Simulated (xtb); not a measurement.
xtb input (GFN2-xTB):

```bash
xtb mol.xyz --gfn 2 --sp --chrg 1 --uhf 1
```
mol.xyz:
```
4

O      0.01545466     0.72381182    -0.07020381
O     -0.01124373    -0.72607760    -0.04190313
H      0.80569804     0.89668240     0.46138431
H     -0.83938551    -0.87855617     0.43547118
```

End of the output:

```
         :::::::::::::::::::::::::::::::::::::::::::::::::::::
         ::                     SUMMARY                     ::
         :::::::::::::::::::::::::::::::::::::::::::::::::::::
         :: total energy              -8.420686914005 Eh    ::
         :: gradient norm              0.146517562369 Eh/a0 ::
         :: HOMO-LUMO gap              7.258469408413 eV    ::
         ::.................................................::
         :: SCC energy                -8.452405324569 Eh    ::
         :: -> isotropic ES            0.149318927617 Eh    ::
         :: -> anisotropic ES         -0.002723786990 Eh    ::
         :: -> anisotropic XC         -0.003365715680 Eh    ::
         :: -> dispersion             -0.000322530217 Eh    ::
         :: repulsion energy           0.031718410564 Eh    ::
         :: add. restraining           0.000000000000 Eh    ::
         :: total charge               1.000000000000 e     ::
         :::::::::::::::::::::::::::::::::::::::::::::::::::::

           -------------------------------------------------
          |                Property Printout                |
           -------------------------------------------------

    * Orbital Energies and Occupations

         #    Occupation            Energy/Eh            Energy/eV
      -------------------------------------------------------------
         1        2.0000           -1.0974324             -29.8627
         2        2.0000           -1.0374082             -28.2293
         3        2.0000           -0.9662110             -26.2919
         4        2.0000           -0.9643102             -26.2402
         5        2.0000           -0.9229950             -25.1160
         6        2.0000           -0.8437000             -22.9582
         7        1.0000           -0.8095188             -22.0281 (HOMO)
         8                         -0.5427750             -14.7697 (LUMO)
         9                         -0.1989646              -5.4141
        10                         -0.1464133              -3.9841
      -------------------------------------------------------------
                  HL-Gap            0.2667438 Eh            7.2585 eV
             Fermi-level           -0.7513781 Eh          -20.4460 eV

     #   Z          covCN         q      C6AA      α(0)
     1   8 O        1.713     0.038    14.005     5.053
     2   8 O        1.713     0.038    14.005     5.053
     3   1 H        0.804     0.462     0.385     0.975
     4   1 H        0.804     0.462     0.385     0.975

 Mol. C6AA /au·bohr⁶  :         75.794811
 Mol. C8AA /au·bohr⁸  :       1433.942305
 Mol. α(0) /au        :         12.055057

Wiberg/Mayer (AO) data.
largest (>0.10) Wiberg bond orders for each atom

 ---------------------------------------------------------------------------
     #   Z sym  total        # sym  WBO       # sym  WBO       # sym  WBO
 ---------------------------------------------------------------------------
Note: The following floating-point exceptions are signalling: IEEE_DENORMAL
normal termination of xtb
     1   8 O    2.274 --     2 O    1.490     3 H    0.777
     2   8 O    2.274 --     1 O    1.490     4 H    0.777
     3   1 H    0.786 --     1 O    0.777
     4   1 H    0.786 --     2 O    0.777
 ---------------------------------------------------------------------------

Topologies differ in total number of bonds
Writing topology from bond orders to xtbtopo.mol

molecular dipole:
                 x           y           z       tot (Debye)
 q only:       -0.029       0.016       0.776
   full:       -0.033       0.018       0.872       2.218
molecular quadrupole (traceless):
                xx          xy          yy          xz          yz          zz
 q only:        0.531       3.620       1.293       0.015       0.073      -1.824
  q+dip:        1.321       4.471       0.089       0.012       0.138      -1.411
   full:        0.854       4.487       0.447      -0.010       0.133      -1.301

           -------------------------------------------------
          | TOTAL ENERGY               -8.420686914005 Eh   |
          | GRADIENT NORM               0.146517562369 Eh/α |
          | HOMO-LUMO GAP               7.258469408413 eV   |
           -------------------------------------------------

------------------------------------------------------------------------
------------------------------------------------------------------------
 total:
 SCF:
```
